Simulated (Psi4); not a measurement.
# NO2 (nitrogen dioxide), run twice

Wanted: a single-point energy of NO2 (nitrogen dioxide), UCCSD/cc-pVTZ.

The calculation is run with Psi4 1.11.

2 further runs of the same task are left out: 1 that didn't finish, 1 set aside as unsound or not needed.

### 1 The molecule

NO2: 3 atoms, total charge 0, spin state doublet. SMILES: `[O]N=O`. One bond was lengthened or shortened from a relaxed shape.

Bond lengths: O1–N2 1.183 Å, N2–O3 1.538 Å. Angles: O1–N2–O3 134.8°.

### 2 The input as first written

calc.dat

```
memory 2.2 GB

molecule m {
  0 2
  O      0.113421    -1.412283    -0.086720
  N     -0.361809    -0.339203    -0.233230
  O      0.055690     1.091300     0.145270
  symmetry c1
}

set basis cc-pVTZ
set reference uhf
set puream true
set e_convergence 1e-09
set d_convergence 1e-08
set scf_type pk
set num_frozen_docc 3
set maxiter 100

e_tot, wfn = energy("ccsd", return_wfn=True)
```

On the command line:

```console
$ psi4 calc.dat calc.out -n 1
```

calc.out:

```text
Psi4 1.11 release

   => Loading Basis Set <=

    Name: CC-PVTZ
    Role: ORBITAL
    Keyword: BASIS

         ---------------------------------------------------------
                                   SCF
                              UHF Reference
                        1 Threads,   2098 MiB Core
         ---------------------------------------------------------

  ==> Geometry <==

    Molecular point group: c1
    Full point group: Cs

    Geometry (in Angstrom), charge = 0, multiplicity = 2:

[... 86 lines left out ...]
   @UHF iter   1:  -203.80095965106705   -9.99668e-01   7.46209e-03 ADIIS/DIIS
[... 2 lines left out ...]
   @UHF iter   4:  -204.02205957965000   -1.17657e-02   1.07198e-03 ADIIS/DIIS
[... 2 lines left out ...]
   @UHF iter   7:  -204.03740288629029   -2.26140e-03   2.16155e-04 ADIIS/DIIS
[... 3 lines left out ...]
   @UHF iter  91:  -204.04349808952128   -3.34189e-05   2.04996e-05 DIIS
[... 2 lines left out ...]
   @UHF iter  94:  -204.04355337932645   -4.93537e-05   1.82526e-05 DIIS
[... 2 lines left out ...]
   @UHF iter  97:  -204.04353565934025   -1.18399e-06   1.59158e-05 DIIS
[... 2 lines left out ...]
   @UHF iter 100:  -204.04359659294565   -6.05470e-05   2.17249e-05 DIIS
[... 1 line left out ...]
PsiException: Could not converge SCF iterations in 100 iterations.

  Failed to converge.

psi4.driver.p4util.exceptions.SCFConvergenceError: Could not converge SCF iterations in 100 iterations.

Printing out the relevant lines from the Psithon --> Python processed input file:
    core.set_global_option("E_CONVERGENCE", 1e-09)
    core.set_global_option("D_CONVERGENCE", 1e-08)
    core.set_global_option("SCF_TYPE", "pk")
    core.set_global_option("NUM_FROZEN_DOCC", 3)
    core.set_global_option("MAXITER", 100)
--> e_tot, wfn = energy("ccsd", return_wfn=True)

!-------------------------------------------------------!
!                                                       !
!  Could not converge SCF iterations in 100 iterations. !
!                                                       !
!-------------------------------------------------------!

    Psi4 run time: 0:00:09.05
```

It took 11 s on 1 thread of Intel Xeon Platinum 8259CL at 2.50GHz (Skylake/Cascade Lake), shared host; peak memory 0.34 GiB.

### 3 Reading the log

The run stopped without converging.

The log says `Could not converge SCF iterations in 100 iterations.`. The sound input adds `set soscf true`, `set soscf_start_convergence 0.001`. These settings are changed for another try; the log doesn't prove which change is needed.

### 4 The mended input

Edit calc.dat of step 2 so:

```diff
@@ -18,2 +18,4 @@
 set maxiter 100
+set soscf true
+set soscf_start_convergence 0.001
```

On the command line:

```console
$ psi4 calc.dat calc.out -n 1
```

calc.out:

```text
[...]
  Running in c1 symmetry.
[...]
  Nuclear repulsion =   57.796282801768868
[...]
  Multiplicity = 2
[...]
  Nalpha       = 12
  Nbeta        = 11
[...]
    Number of basis functions: 90
[...]
   @UHF iter   1:  -203.80095965106705   -9.99668e-01   7.46209e-03 ADIIS/DIIS
[...]
   @UHF iter  42:  -204.04568067917214   -1.56319e-12   9.78336e-09 SOSCF, nmicro=conv
[...]
   @S^2 Observed:                1.077113735E+00
[...]
    Orbital Energies [Eh]
    ---------------------
    Alpha Occupied:
       1A    -20.722977     2A    -20.672853     3A    -15.833372
       4A     -1.621380     5A     -1.363591     6A     -0.982052
       7A     -0.779043     8A     -0.766946     9A     -0.697372
      10A     -0.611698    11A     -0.547369    12A     -0.474829
    Alpha Virtual:
      13A      0.061717    14A      0.181775    15A      0.395709
      16A      0.567643    17A      0.577771    18A      0.613967
      19A      0.664490    20A      0.743946    21A      0.755407
      22A      0.794084    23A      0.799180    24A      0.848092
      25A      0.854441    26A      1.111244    27A      1.122384
[...]
  @UHF Final Energy:  -204.04568067917214
   => Energetics <=
    Nuclear Repulsion Energy =             57.7962828017688679
    One-Electron Energy =                -394.4236579452834803
    Two-Electron Energy =                 132.5816944643424620
    Total Energy =                       -204.0456806791721363
  UHF NO Occupations:
  HONO-2 :   10  A 1.9264931
  HONO-1 :   11  A 1.9085700
[...]
 Multipole Moments:
 ------------------------------------------------------------------------------------
     Multipole            Electronic (a.u.)      Nuclear  (a.u.)        Total (a.u.)
 ------------------------------------------------------------------------------------
 L = 1.  Multiply by 2.5417464519 to convert [e a0] to [Debye]
 Dipole X            :         -0.0366487            0.0025599           -0.0340888
 Dipole Y            :         -0.3950096            0.0008877           -0.3941220
 Dipole Z            :         -0.0000000            0.0000000           -0.0000000
 Magnitude           :                                                    0.3955934
[...]
      * MP2 total energy                      = -204.664106870049949
[...]
      * CCSD total energy                     = -204.701310480684810
[...]
```

Run time: 2.2 min. Hardware: 1 thread of Intel Xeon Platinum 8259CL at 2.50GHz (Skylake/Cascade Lake), shared host; peak memory 0.81 GiB.

### 5 Results

At UCCSD/cc-pVTZ:

| quantity | value |
| --- | --- |
| total energy | -204.70131 Eh |
| HOMO energy (Hartree–Fock orbitals) (highest over α and β) | -12.92 eV |
| LUMO energy (Hartree–Fock orbitals) (lowest over α and β) | 1.68 eV |
| correlation energy (3 core orbitals frozen) | -655.6 mEh |
| ⟨S²⟩ of the reference determinant | 1.077 |
| T1 diagnostic | 0.102 |

What this shows: ⟨S²⟩ is 1.08 where a pure doublet has 0.75: the reference is spin-contaminated. The T1 diagnostic of 0.102 is above the customary mark for such species, so a single reference may not serve.
